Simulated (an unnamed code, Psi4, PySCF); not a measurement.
Dimer: C2H2 (SMILES C#C) (first 4 atoms) with C2H2 (SMILES C#C); geometry from B3LYP-D3(BJ)/def2-TZVP.
(charge 0, multiplicity 1):
```xyz
8

C      0.7375    -0.1307    -0.6673
C     -0.4347     0.0978    -0.7500
H      1.7786    -0.3337    -0.5954
H     -1.4755     0.3007    -0.8253
C     -0.1094     0.0111     3.0131
C     -0.1944     0.0196     4.2076
H     -0.0340     0.0034     1.9506
H     -0.2697     0.0269     5.2674
```

Interaction energies are E(AB) − E(A) − E(B) at the monomers' geometry in the complex; basis-set methods are counterpoise corrected.

Correlated levels freeze the cores. CBS: X⁻³ extrapolation of the correlation energy, Hartree–Fock from the larger set.

Programs: unnamed code; Psi4 for SAPT; PySCF for the dispersion terms. Each number belongs to the level named beside it.

Problem. Give the interaction energy at the level revPBE-D4/def2-TZVPPD.

Solution. -1.6 kcal/mol
